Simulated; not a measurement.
Molecule: CHO, net charge 0, doublet state. It need not be the lowest isomer of its formula. 
Coordinates optimised at B3LYP-D3(BJ)/def2-TZVP:
SMILES: [CH][O]
```xyz
3

C     -0.0532    -0.0464    -0.5816
O     -0.0624     0.0024     0.5892
H      0.8184     0.2590    -1.2239
```
Charge 0, spin multiplicity 2.

Wanted: vertical electron affinity (to the singlet state of charge -1; a negative value means that the extra electron is unbound and the number depends on the basis; each state is the SCF solution reached for its spin; for the singlet the Hartree-Fock reference is unstable and T1 is 0.020), in eV. Cores are frozen in the correlated levels unless marked. Open shells are spin-unrestricted. No spin-orbit coupling. No relativistic terms. Anions need diffuse functions: aug- sets have them; def2-D sets add few. CBS marks a two-point X^-3 extrapolation of the correlation energy; Hartree-Fock from the larger set.

CCSD(T)/CBS(aug-cc-pVTZ,aug-cc-pVQZ) gives -0.14 eV.

Q: Another calculation gave -0.12 eV. Which level was it?
A. wB97M-V/def2-TZVPD
B. SVWN5/def2-TZVPD
C. B2PLYP/def2-TZVPD

A: B, SVWN5/def2-TZVPD. The others give -0.24 (wB97M-V), -0.37 (B2PLYP) eV.
